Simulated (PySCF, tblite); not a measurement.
# C4H4O: protonation, NMR shifts, electronic excitations

What do calculations give for the protonation, NMR shifts, electronic excitations of C4H4O (`c1ccoc1`)?

Programs: tblite 0.8.0 and PySCF 2.14.0, with routines of our own; each step states its level. All values are computed. Atoms count from 0.

### 1 The starting structure

9 atoms, charge 0, multiplicity 1; geometry from: start built from the parent or by distance geometry.

### 2 Relaxing the molecule with GFN2-xTB

What the job is given:

```
{"job": {"kind": "relax", "xc": "GFN2-xTB", "basis": "xTB"}, "charge": 0, "multiplicity": 1}
C      0.420900     0.900100    -0.111100
C     -0.899400     0.381700    -0.178800
C     -0.752900    -0.990500     0.082700
O      0.500500    -1.238200     0.238600
C      1.230500    -0.177100     0.171000
H      0.635500     1.939400    -0.258800
H     -1.815700     0.894700    -0.350100
H     -1.612000    -1.640700     0.103300
H      2.319800    -0.057400     0.252800
```

Command:

```bash
> OMP_NUM_THREADS=1 python redox_run.py task.json out
```

The driver reads the jobs from task.json and runs them one after another.

The log of the run:

```text
step      E/eV     max force
  0    -398.08056    4.255
  1    -398.37182    1.658
  2    -398.41175    0.611
  3    -398.43735    0.609
  4    -398.47956    0.674
  5    -398.49874    0.457
  6    -398.50567    0.225
  7    -398.50904    0.183
  8    -398.51084    0.132
  9    -398.51127    0.041
 10    -398.51136    0.030
 11    -398.51142    0.027
 12    -398.51150    0.028
 13    -398.51154    0.016
 14    -398.51157    0.015
 15    -398.51158    0.012
 16    -398.51159    0.007
```

The steps of the relaxation:

```
step  energy from step 0 (eV)  largest force (eV/Å)
   0                   0.0000                4.2551
   1                  -0.2913                1.6578
   2                  -0.3312                0.6108
   3                  -0.3568                0.6088
   4                  -0.3990                0.6741
   5                  -0.4182                0.4565
   6                  -0.4251                0.2252
   7                  -0.4285                0.1828
   8                  -0.4303                0.1322
   9                  -0.4307                0.0405
  10                  -0.4308                0.0297
  11                  -0.4309                0.0272
  12                  -0.4309                0.0278
  13                  -0.4310                0.0163
  14                  -0.4310                0.0150
  15                  -0.4310                0.0120
  16                  -0.4310                0.0070
```

Distances of close pairs at the start and the end, largest changes first:

```
 bond  before (Å)  after (Å)  change (Å)
C2–O3       1.287      1.343      +0.056
O3–C4       1.290      1.343      +0.053
C1–C2       1.405      1.360      -0.045
C4–H8       1.099      1.072      -0.027
C0–C4       1.377      1.360      -0.017
C1–H6       1.064      1.071      +0.007
C2–H7       1.078      1.072      -0.006
C0–C1       1.420      1.417      -0.003
```

The next job starts from the end point, and lists it.

### 3 Harmonic vibrations with GFN2-xTB

What the job is given:

```
{"job": {"kind": "ir", "xc": "GFN2-xTB", "basis": "xTB"}, "charge": 0, "multiplicity": 1}
C      0.389081     0.936074    -0.119795
C     -0.920274     0.396596    -0.171415
C     -0.782034    -0.935101     0.065682
O      0.508793    -1.250864     0.257957
C      1.212530    -0.113115     0.144136
H      0.671266     1.959215    -0.259753
H     -1.830570     0.928327    -0.358811
H     -1.496705    -1.731857     0.122714
H      2.275035    -0.177288     0.268926
```

The log of the run:

```text
mode    cm-1     km/mol
  1     588.3      0.00
  2     606.4      6.30
  3     765.2      0.00
  4     780.9     19.93
  5     830.1      6.13
  6     845.9      6.71
  7     851.2      0.01
  8     855.5      0.02
  9    1027.3     42.97
 10    1056.2      1.53
 11    1079.7      6.75
 12    1164.0      1.40
 13    1169.9     43.36
 14    1233.0      0.15
 15    1374.0      3.03
 16    1451.7     62.36
 17    1566.7      0.07
 18    3169.4      2.82
 19    3171.3      5.31
 20    3183.7     28.96
 21    3193.0     13.18
ZPE 179.220  H(298)-E 191.556  G(298)-E 111.960 kJ/mol  S 266.97 J/(mol K)
```

Which atoms move in the most intense modes:

```
cm⁻¹  km/mol                               atoms
 781    19.9                    H7 40 %, H8 38 %
 846     6.7           O3 36 %, C2 18 %, C4 18 %
1027    43.0  H5 24 %, H6 23 %, O3 14 %, H7 13 %
1080     6.8  H6 19 %, H5 19 %, H7 17 %, H8 17 %
1170    43.4  O3 21 %, C0 17 %, C1 17 %, H7 12 %
1452    62.4  C2 29 %, C4 29 %, C1 14 %, C0 14 %
3184    29.0           H6 43 %, H5 27 %, H7 13 %
3193    13.2                    H5 49 %, H6 30 %
```

### 4 Relaxing the molecule at PBE0-D3(BJ)/def2-SVP

The job, as its differences from that of step 3:

```diff
@@ -1,2 +1,2 @@
-{"job": {"kind": "ir", "xc": "GFN2-xTB", "basis": "xTB"}, "charge": 0, "multiplicity": 1}
+{"job": {"xc": "PBE0", "basis": "def2-SVP", "d3": "d3bj", "grid": 1, "kind": "geom"}, "charge": 0, "multiplicity": 1}
 C      0.389081     0.936074    -0.119795
```

The log of the run:

```text
step   0  E = -229.59748572  max force = 0.012079
step   1  E = -229.59858237  max force = 0.002700
step   2  E = -229.59859948  max force = 0.000125
step   3  E = -229.59860412  max force = 0.000560
step   4  E = -229.59859703  max force = 0.003314
step   5  E = -229.59861557  max force = 0.001923
step   6  E = -229.59862513  max force = 0.000202
optimisation converged
```

Run time: 16 s. Hardware: 1 thread of Arm Neoverse V1, shared host.

Step by step:

```
step  energy from step 0 (eV)  largest force component (eV/Å)
   0                   0.0000                          0.6211
   1                  -0.0298                          0.1388
   2                  -0.0303                          0.0064
   3                  -0.0304                          0.0288
   4                  -0.0302                          0.1704
   5                  -0.0307                          0.0989
   6                  -0.0310                          0.0104
```

Close pairs (by a distance rule), those that changed most:

```
 bond  before (Å)  after (Å)  change (Å)
C0–H5       1.071      1.088      +0.017
C1–H6       1.071      1.088      +0.017
C4–H8       1.072      1.087      +0.015
C2–H7       1.072      1.087      +0.015
C0–C1       1.417      1.431      +0.014
O3–C4       1.343      1.348      +0.005
C2–O3       1.343      1.348      +0.005
C0–C4       1.360      1.363      +0.003
```

The final coordinates are the input of the step that follows.

```
                         at the end point                value
  point group (found at 0.08 Å tolerance)                  C2v
rotational constants (GHz, main isotopes)  9.543, 9.314, 4.714
                        dipole moment (D)                 0.52
```

### 5 Harmonic vibrations (C₄H₄O): PBE0-D3(BJ)/def2-SVP

What the job is given:

```
{"job": {"xc": "PBE0", "basis": "def2-SVP", "d3": "d3bj", "grid": 2, "kind": "hessian"}, "charge": 0, "multiplicity": 1}
C      0.387929     0.922748    -0.246139
C     -0.923496     0.351153    -0.278536
C     -0.782504    -0.928021     0.169601
O      0.506417    -1.180831     0.471557
C      1.210033    -0.059432     0.219050
H      0.678978     1.931643    -0.530623
H     -1.848269     0.829809    -0.593448
H     -1.481315    -1.746575     0.322029
H      2.278093    -0.107678     0.415564
```

The log of the run:

```text
coarse grid: 7912 points
cycle   1  E = -229.5246516361  dE =  9.003e-01  |g| = 3.908e-01  |ddm| = 3.359e+00
cycle   2  E = -229.5109316398  dE =  1.372e-02  |g| = 4.874e-01  |ddm| = 7.074e-01
cycle   3  E = -229.5587229905  dE = -4.779e-02  |g| = 5.866e-02  |ddm| = 3.666e-01
cycle   4  E = -229.5592548971  dE = -5.319e-04  |g| = 2.762e-02  |ddm| = 5.839e-02
cycle   5  E = -229.5594047111  dE = -1.498e-04  |g| = 1.035e-02  |ddm| = 3.127e-02
cycle   6  E = -229.5594300557  dE = -2.534e-05  |g| = 3.098e-03  |ddm| = 1.285e-02
cycle   7  E = -229.5594324346  dE = -2.379e-06  |g| = 1.266e-04  |ddm| = 2.986e-03
final grid: 77528 points
cycle   8  E = -229.5985990859  dE = -1.008e-05  |g| = 9.361e-03  |ddm| = 2.081e-02
cycle   9  E = -229.5985698422  dE =  2.924e-05  |g| = 1.544e-02  |ddm| = 1.708e-02
cycle  10  E = -229.5986162983  dE = -4.646e-05  |g| = 1.726e-03  |ddm| = 1.165e-02
cycle  11  E = -229.5986170630  dE = -7.647e-07  |g| = 2.220e-04  |ddm| = 1.822e-03
cycle  12  E = -229.5986170733  dE = -1.038e-08  |g| = 8.999e-05  |ddm| = 2.698e-04
cycle  13  E = -229.5986170754  dE = -2.045e-09  |g| = 7.802e-06  |ddm| = 9.061e-05
cycle  14  E = -229.5986170754  dE = -1.700e-11  |g| = 9.488e-07  |ddm| = 1.216e-05
converged SCF energy = -229.5986170754

mode    cm-1
  1     620.0
  2     639.6
  3     754.8
  4     765.8
  5     871.4
  6     893.3
  7     894.7
  8     909.3
  9    1021.9
 10    1067.7
 11    1124.2
 12    1184.6
 13    1259.1
 14    1288.0
 15    1448.8
 16    1546.9
 17    1628.0
 18    3273.8
 19    3284.7
 20    3303.4
 21    3310.2
ZPE 185.960  H(298)-E 198.064  G(298)-E 118.741 kJ/mol  S 266.05 J/(mol K)
```

Wall time 78 s (1 thread of Arm Neoverse V1, shared host); peak memory 1.4 GiB.

Zero-point energy 185.96 kJ/mol (xTB gave 179.22).

### 6 Single point (C4H4O): wB97X-D3(BJ)/def2-TZVP

Geometry: PBE0-D3(BJ)/def2-SVP.

The job, as its differences from that of step 5:

```diff
@@ -1,2 +1,2 @@
-{"job": {"xc": "PBE0", "basis": "def2-SVP", "d3": "d3bj", "grid": 2, "kind": "hessian"}, "charge": 0, "multiplicity": 1}
+{"job": {"kind": "sp", "xc": "wB97X", "basis": "def2-TZVP", "d3": "d3bj", "grid": 2}, "charge": 0, "multiplicity": 1}
 C      0.387929     0.922748    -0.246139
```

The log of the run:

```text
coarse grid: 7912 points
cycle   1  E = -230.1638670552  dE =  1.186e+00  |g| = 4.259e-01  |ddm| = 2.366e+00
cycle   2  E = -230.1778733983  dE = -1.401e-02  |g| = 4.011e-01  |ddm| = 4.305e-01
cycle   3  E = -230.2031405787  dE = -2.527e-02  |g| = 5.806e-02  |ddm| = 1.910e-01
cycle   4  E = -230.2036745279  dE = -5.339e-04  |g| = 2.783e-02  |ddm| = 6.478e-02
cycle   5  E = -230.2038468934  dE = -1.724e-04  |g| = 7.798e-03  |ddm| = 2.658e-02
cycle   6  E = -230.2038625149  dE = -1.562e-05  |g| = 6.701e-04  |ddm| = 9.234e-03
cycle   7  E = -230.2038627951  dE = -2.802e-07  |g| = 3.145e-04  |ddm| = 2.159e-03
final grid: 77528 points
cycle   8  E = -230.1939326199  dE = -3.632e-05  |g| = 5.108e-03  |ddm| = 3.290e-02
cycle   9  E = -230.1939313717  dE =  1.248e-06  |g| = 5.835e-03  |ddm| = 4.912e-03
cycle  10  E = -230.1939367978  dE = -5.426e-06  |g| = 4.311e-04  |ddm| = 2.580e-03
cycle  11  E = -230.1939368319  dE = -3.407e-08  |g| = 2.063e-04  |ddm| = 3.968e-04
cycle  12  E = -230.1939368425  dE = -1.063e-08  |g| = 3.794e-05  |ddm| = 1.738e-04
cycle  13  E = -230.1939368430  dE = -4.148e-10  |g| = 1.485e-05  |ddm| = 4.626e-05
converged SCF energy = -230.1939368430
```

Wall time 6.8 s (1 thread of Arm Neoverse V1, shared host); peak memory 0.61 GiB.

### 7 Optimising the geometry with GFN2-xTB

This step treats C4H5O+, `C1=CC[O+]=C1`.

What the job is given:

```
{"job": {"kind": "relax", "xc": "GFN2-xTB", "basis": "xTB"}, "charge": 1, "multiplicity": 1}
C      0.404200     0.916600    -0.251400
C     -0.934200     0.359800    -0.301600
C     -0.765100    -0.935600     0.172800
O      0.503900    -1.166200     0.451000
C      1.206800    -0.063300     0.230400
H      0.668000     1.929900    -0.539400
H     -1.847800     0.835600    -0.604500
H     -1.469900    -1.737600     0.327100
H      2.287100    -0.114500     0.414300
H     -0.650500    -1.152400    -0.852000
```

The log of the run:

```text
step      E/eV     max force
  0    -398.25917    3.576
  1    -398.72023    2.180
  2    -398.93292    1.692
  3    -399.09627    1.181
  4    -399.18351    1.108
  5    -399.26371    0.824
  6    -399.31851    0.862
  7    -399.38397    0.873
  8    -399.45648    0.665
  9    -399.51473    0.663
 10    -399.55378    0.556
 11    -399.58570    0.485
 12    -399.61204    0.419
 13    -399.62811    0.407
 14    -399.63663    0.276
 15    -399.64174    0.225
 16    -399.64532    0.178
 17    -399.64962    0.207
 18    -399.65340    0.205
 19    -399.65591    0.159
 20    -399.65809    0.153
 21    -399.66019    0.130
 22    -399.66184    0.099
 23    -399.66279    0.074
 24    -399.66321    0.050
 25    -399.66340    0.035
 26    -399.66351    0.023
 27    -399.66358    0.024
 28    -399.66364    0.020
 29    -399.66369    0.017
 30    -399.66372    0.013
 31    -399.66374    0.011
 32    -399.66375    0.010
 33    -399.66376    0.010
 34    -399.66377    0.007
```

Along the way: (not every step is listed)

```
step  energy from step 0 (eV)  largest force (eV/Å)
   0                   0.0000                3.5756
   1                  -0.4611                2.1802
   2                  -0.6738                1.6924
   3                  -0.8371                1.1808
   4                  -0.9243                1.1079
   5                  -1.0045                0.8235
   6                  -1.0593                0.8618
   7                  -1.1248                0.8731
   8                  -1.1973                0.6652
  10                  -1.2946                0.5556
  12                  -1.3529                0.4194
  14                  -1.3775                0.2764
  16                  -1.3862                0.1779
  18                  -1.3942                0.2048
  20                  -1.3989                0.1531
  22                  -1.4027                0.0991
  24                  -1.4040                0.0497
  26                  -1.4043                0.0229
  28                  -1.4045                0.0195
  29                  -1.4045                0.0175
  30                  -1.4046                0.0130
  31                  -1.4046                0.0115
  32                  -1.4046                0.0100
  33                  -1.4046                0.0105
  34                  -1.4046                0.0066
```

Close pairs (by a distance rule), those that changed most:

```
 bond  before (Å)  after (Å)  change (Å)
C2–O3       1.319      1.409      +0.090
C0–C1       1.450      1.364      -0.086
C1–C2       1.390      1.469      +0.080
C0–C4       1.355      1.412      +0.057
O3–C4       1.326      1.277      -0.050
C2–H9       1.054      1.101      +0.047
C2–H7       1.079      1.101      +0.022
C4–H8       1.097      1.083      -0.014
```

The end geometry stands in the next job.

### 8 Vibrational analysis with GFN2-xTB

What the job is given:

```
{"job": {"kind": "ir", "xc": "GFN2-xTB", "basis": "xTB"}, "charge": 1, "multiplicity": 1}
C      0.357124     0.981593    -0.157495
C     -0.859127     0.407738    -0.385655
C     -0.726511    -1.032446    -0.125780
O      0.620043    -1.205876     0.252850
C      1.210729    -0.074358     0.230901
H      0.633214     2.015080    -0.247437
H     -1.769669     0.886609    -0.698975
H     -1.378777    -1.408653     0.676924
H      2.258883    -0.028674     0.498708
H     -0.943410    -1.668588    -0.997316
```

The log of the run:

```text
mode    cm-1     km/mol
  1     375.9     38.95
  2     524.6     19.22
  3     713.2     46.15
  4     804.9      7.21
  5     835.8      6.63
  6     882.4     12.45
  7     898.2      0.02
  8     906.0      1.52
  9     959.7     58.82
 10    1000.2     52.93
 11    1033.6      2.14
 12    1053.3      2.84
 13    1083.3     17.47
 14    1151.7      5.15
 15    1222.3      8.86
 16    1273.2    133.51
 17    1326.4     56.55
 18    1383.7    199.40
 19    1522.1     14.46
 20    2874.4     58.82
 21    2916.6     80.64
 22    3072.5     53.83
 23    3141.1     28.43
 24    3168.9     32.97
ZPE 204.107  H(298)-E 217.167  G(298)-E 134.441 kJ/mol  S 277.46 J/(mol K)
```

The strongest bands and the atoms that carry them (share of the mass-weighted mode):

```
cm⁻¹  km/mol                               atoms
 960    58.8  C2 38 %, O3 26 %, H6 18 %, H8 10 %
1000    52.9  H9 19 %, H7 19 %, H5 19 %, H6 12 %
1273   133.5                    H9 34 %, H7 34 %
1326    56.5  C0 27 %, C4 19 %, O3 12 %, C1 11 %
1384   199.4           C4 35 %, C0 24 %, O3 15 %
2874    58.8                    H7 46 %, H9 46 %
2917    80.6                    H9 48 %, H7 47 %
3072    53.8                             H8 92 %
```

### 9 Optimising the geometry at PBE0-D3(BJ)/def2-SVP

This step treats C4H5O+, `C1=CC[O+]=C1`.

The job, as its differences from that of step 8:

```diff
@@ -1,2 +1,2 @@
-{"job": {"kind": "ir", "xc": "GFN2-xTB", "basis": "xTB"}, "charge": 1, "multiplicity": 1}
+{"job": {"xc": "PBE0", "basis": "def2-SVP", "d3": "d3bj", "grid": 1, "kind": "geom"}, "charge": 1, "multiplicity": 1}
 C      0.357124     0.981593    -0.157495
```

The log of the run:

```text
step   0  E = -229.91817803  max force = 0.012321
step   1  E = -229.91921994  max force = 0.003095
step   2  E = -229.91925153  max force = 0.000271
step   3  E = -229.91925506  max force = 0.000256
optimisation converged
```

Run time: 11 s. Hardware: 1 thread of Arm Neoverse V1, shared host.

Step by step:

```
step  energy from step 0 (eV)  largest force component (eV/Å)
   0                   0.0000                          0.6336
   1                  -0.0284                          0.1592
   2                  -0.0292                          0.0139
   3                  -0.0293                          0.0132
```

Distances of close pairs at the start and the end, largest changes first:

```
 bond  before (Å)  after (Å)  change (Å)
C2–O3       1.409      1.431      +0.021
C1–H6       1.075      1.093      +0.018
C0–H5       1.074      1.090      +0.016
C4–H8       1.083      1.096      +0.013
C2–H7       1.101      1.106      +0.005
C2–H9       1.101      1.106      +0.005
C0–C4       1.412      1.417      +0.005
O3–C4       1.277      1.281      +0.004
```

The next job starts from the end point, and lists it.

```
                         at the end point                value
  point group (found at 0.08 Å tolerance)                   Cs
rotational constants (GHz, main isotopes)  9.038, 8.504, 4.506
```

### 10 Harmonic vibrations (C4H5O+, C1=CC[O+]=C1): PBE0-D3(BJ)/def2-SVP

What the job is given:

```
{"job": {"xc": "PBE0", "basis": "def2-SVP", "d3": "d3bj", "grid": 2, "kind": "hessian"}, "charge": 1, "multiplicity": 1}
C      0.336751     0.994547    -0.157948
C     -0.868022     0.394372    -0.378795
C     -0.724659    -1.045936    -0.127041
O      0.646634    -1.203332     0.249160
C      1.210737    -0.054060     0.223367
H      0.602014     2.047515    -0.247031
H     -1.799872     0.873072    -0.690630
H     -1.350751    -1.430615     0.699419
H      2.272448    -0.018229     0.491863
H     -0.911715    -1.686423    -1.008903
```

The log of the run:

```text
coarse grid: 8536 points
cycle   1  E = -229.8402529909  dE =  1.125e+00  |g| = 4.273e-01  |ddm| = 3.315e+00
cycle   2  E = -229.7908054278  dE =  4.945e-02  |g| = 6.774e-01  |ddm| = 7.649e-01
cycle   3  E = -229.8772948393  dE = -8.649e-02  |g| = 1.072e-01  |ddm| = 4.773e-01
cycle   4  E = -229.8794094214  dE = -2.115e-03  |g| = 3.901e-02  |ddm| = 1.193e-01
cycle   5  E = -229.8797781132  dE = -3.687e-04  |g| = 9.006e-03  |ddm| = 4.278e-02
cycle   6  E = -229.8797949779  dE = -1.686e-05  |g| = 4.258e-03  |ddm| = 1.173e-02
cycle   7  E = -229.8797996495  dE = -4.672e-06  |g| = 9.146e-04  |ddm| = 4.282e-03
final grid: 82904 points
cycle   8  E = -229.9192448228  dE = -7.674e-06  |g| = 1.047e-02  |ddm| = 2.067e-02
cycle   9  E = -229.9191999523  dE =  4.487e-05  |g| = 1.849e-02  |ddm| = 1.977e-02
cycle  10  E = -229.9192668380  dE = -6.689e-05  |g| = 1.762e-03  |ddm| = 1.316e-02
cycle  11  E = -229.9192675786  dE = -7.406e-07  |g| = 1.867e-04  |ddm| = 1.596e-03
cycle  12  E = -229.9192675835  dE = -4.887e-09  |g| = 1.229e-04  |ddm| = 2.655e-04
cycle  13  E = -229.9192675876  dE = -4.095e-09  |g| = 2.302e-05  |ddm| = 1.283e-04
cycle  14  E = -229.9192675877  dE = -1.183e-10  |g| = 7.824e-06  |ddm| = 2.597e-05
cycle  15  E = -229.9192675877  dE = -1.626e-11  |g| = 8.163e-07  |ddm| = 8.264e-06
converged SCF energy = -229.9192675877

mode    cm-1
  1     371.3
  2     510.3
  3     724.8
  4     836.9
  5     873.9
  6     921.8
  7     945.1
  8    1010.8
  9    1010.8
 10    1041.1
 11    1086.0
 12    1123.6
 13    1185.2
 14    1278.3
 15    1306.7
 16    1364.6
 17    1431.7
 18    1520.2
 19    1632.9
 20    3071.1
 21    3126.1
 22    3245.5
 23    3258.0
 24    3290.0
ZPE 216.326  H(298)-E 229.118  G(298)-E 146.678 kJ/mol  S 276.51 J/(mol K)
```

It took 1.7 min on 1 thread of Arm Neoverse V1, shared host; peak memory 1.4 GiB.

Zero-point energy 216.33 kJ/mol (xTB gave 204.11).

### 11 Single point (C₄H₅O+, C1=CC[O+]=C1): wB97X-D3(BJ)/def2-TZVP

Geometry: PBE0-D3(BJ)/def2-SVP.

The job, as its differences from that of step 10:

```diff
@@ -1,2 +1,2 @@
-{"job": {"xc": "PBE0", "basis": "def2-SVP", "d3": "d3bj", "grid": 2, "kind": "hessian"}, "charge": 1, "multiplicity": 1}
+{"job": {"kind": "sp", "xc": "wB97X", "basis": "def2-TZVP", "d3": "d3bj", "grid": 2}, "charge": 1, "multiplicity": 1}
 C      0.336751     0.994547    -0.157948
```

The log of the run:

```text
coarse grid: 8536 points
cycle   1  E = -230.4538948567  dE =  1.449e+00  |g| = 5.625e-01  |ddm| = 2.361e+00
cycle   2  E = -230.4738165610  dE = -1.992e-02  |g| = 5.793e-01  |ddm| = 6.626e-01
cycle   3  E = -230.5296068916  dE = -5.579e-02  |g| = 9.266e-02  |ddm| = 2.726e-01
cycle   4  E = -230.5310531588  dE = -1.446e-03  |g| = 3.417e-02  |ddm| = 7.652e-02
cycle   5  E = -230.5313087769  dE = -2.556e-04  |g| = 4.524e-03  |ddm| = 3.978e-02
cycle   6  E = -230.5313165425  dE = -7.766e-06  |g| = 2.244e-03  |ddm| = 8.928e-03
final grid: 82904 points
cycle   7  E = -230.5209975630  dE = -3.852e-05  |g| = 5.986e-03  |ddm| = 3.153e-02
cycle   8  E = -230.5209954348  dE =  2.128e-06  |g| = 7.261e-03  |ddm| = 6.156e-03
cycle   9  E = -230.5210042445  dE = -8.810e-06  |g| = 4.964e-04  |ddm| = 3.173e-03
cycle  10  E = -230.5210043152  dE = -7.069e-08  |g| = 2.396e-04  |ddm| = 4.515e-04
cycle  11  E = -230.5210043389  dE = -2.372e-08  |g| = 8.650e-05  |ddm| = 2.332e-04
cycle  12  E = -230.5210043433  dE = -4.390e-09  |g| = 3.612e-05  |ddm| = 1.237e-04
converged SCF energy = -230.5210043433
```

Wall time 7.3 s (1 thread of Arm Neoverse V1, shared host); peak memory 0.62 GiB.

[end of part 1 of 4]
